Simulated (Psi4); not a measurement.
CCl$_{4}$, charge -1, doublet, at the geometry of the source list (a state made from the parent by changing its charge; the spin is typed, not shown lowest) (a gas-phase anion, which may not be bound at this level); Psi4 with SCS-MP2/3-21G.

Input for Psi4:
```
memory 2 GB

molecule {
-1 2
Cl    1.34770000   -1.14200000   -0.09100000
C     0.00000000    0.00000000    0.00000000
Cl    0.62720000    1.65390000   -0.00550000
Cl   -1.06420000   -0.23160000   -1.39380000
Cl   -0.91080000   -0.28030000    1.49020000
}

set {
  basis 3-21g
  reference uhf
}

energy('scs-mp2')
print_variables()
```

Output, abridged:

```
   => Loading Basis Set <=

    Name: 3-21G
    Role: ORBITAL
    Keyword: BASIS

         ---------------------------------------------------------
                                   SCF
               by Justin Turney, Rob Parrish, Andy Simmonett
                          and Daniel G. A. Smith
                              UHF Reference
         ---------------------------------------------------------

  ==> Geometry <==

    Molecular point group: c1
    Full point group: C1

    Geometry (in Angstrom), charge = -1, multiplicity = 2:

       Center              X                  Y                   Z               Mass
    ------------   -----------------  -----------------  -----------------  -----------------
         CL           1.347723024697    -1.142000000000    -0.090976975303    34.968852682000
         C            0.000023024697    -0.000000000000     0.000023024697    12.000000000000
         CL           0.627223024697     1.653900000000    -0.005476975303    34.968852682000
         CL          -1.064176975303    -0.231600000000    -1.393776975303    34.968852682000
         CL          -0.910776975303    -0.280300000000     1.490223024697    34.968852682000

  Running in c1 symmetry.

  Rotational constants: A =      0.05778  B =      0.05778  C =      0.05778 [cm^-1]
  Rotational constants: A =   1732.18997  B =   1732.16672  C =   1732.14064 [MHz]
  Nuclear repulsion =  439.730367425302802

  Charge       = -1
  Multiplicity = 2
  Electrons    = 75
  Nalpha       = 38
  Nbeta        = 37

  ==> Algorithm <==

  SCF Algorithm Type is PK.
  DIIS enabled.
  MOM disabled.
  Fractional occupation disabled.
  Guess Type is SAD.
  Energy threshold   = 1.00e-08
  Density threshold  = 1.00e-08
  Integral threshold = 1.00e-12

  ==> Primary Basis <==

  Basis Set: 3-21G
    Blend: 3-21G
    Number of shells: 33
    Number of basis functions: 61
    Number of Cartesian functions: 61
    Spherical Harmonics?: false
    Max angular momentum: 1

  ==> Integral Setup <==

  Using in-core PK algorithm.
   Calculation information:
      Number of atoms:                   5
      Number of AO shells:              33
      Number of primitives:             69
      Number of atomic orbitals:        61
      Number of basis functions:        61

      Integral cutoff                 1.00e-12
      Number of threads:                 1

  Performing in-core PK
  Using 3577772 doubles for integral storage.
  We computed 121598 shell quartets total.
[...]
  @UHF Final Energy: -1866.71438984954307
    Total Energy =                      -1866.7143898495430676
  DIE_IF_NOT_CONVERGED          => (empty)
[...]
  WFN                           => (empty)
  WFN_TYPE                      => OMP2            !
  WRITER_FILE_LABEL             => (empty)
  ZORA_BASIS_TOLERANCE          => (empty)
  ZORA_NR_DEBUG                 => (empty)
  ZORA_PRUNING_SCHEME           => (empty)
  ZORA_RADIAL_POINTS            => (empty)
  ZORA_SPHERICAL_POINTS         => (empty)

 ==============================================================================
 ==============================================================================
 ==============================================================================

                             MP2
                    Program Written by Ugur Bozkaya,
              Additional Contributions by J. P. Misiewicz

 ==============================================================================
 ==============================================================================
 ==============================================================================

	MO spaces per irreps...

	IRREP   FC   AOCC  BOCC  AVIR    BVIR  FV
	==========================================
	   A     0    38    37    23     24     0
	==========================================

	Computing MP2 energy using SCF MOs (Canonical MP2)...
	==============================================================================
	Nuclear Repulsion Energy (a.u.)    :   439.73036742530280
	SCF Energy (a.u.)                  : -1866.71438984954307
	REF Energy (a.u.)                  : -1866.71438984954307
	Alpha-Alpha Contribution (a.u.)    :    -0.04145572189937
	Alpha-Beta Contribution (a.u.)     :    -0.22028784445953
	Beta-Beta Contribution (a.u.)      :    -0.03776544570122
	Scaled_SS Correlation Energy (a.u.):    -0.02640705586686
	Scaled_OS Correlation Energy (a.u.):    -0.26434541335143
	SCS-MP2 Total Energy (a.u.)        : -1867.00514231876150
	SOS-MP2 Total Energy (a.u.)        : -1866.97873526289459
	SCSN-MP2 Total Energy (a.u.)       : -1866.85381910452020
	SCS-MP2-VDW Total Energy (a.u.)    : -1867.03596887425147
	SOS-PI-MP2 Total Energy (a.u.)     : -1867.02279283178632
	MP2 Correlation Energy (a.u.)      :    -0.29950901206011
	MP2 Total Energy (a.u.)            : -1867.01389886160314
	==============================================================================

  Variable Map:
  ----------------------------------------------------------------------------
[...]
  Array Variable Map:
  ----------------------------------------------------------------------------
[...]
[...]
```
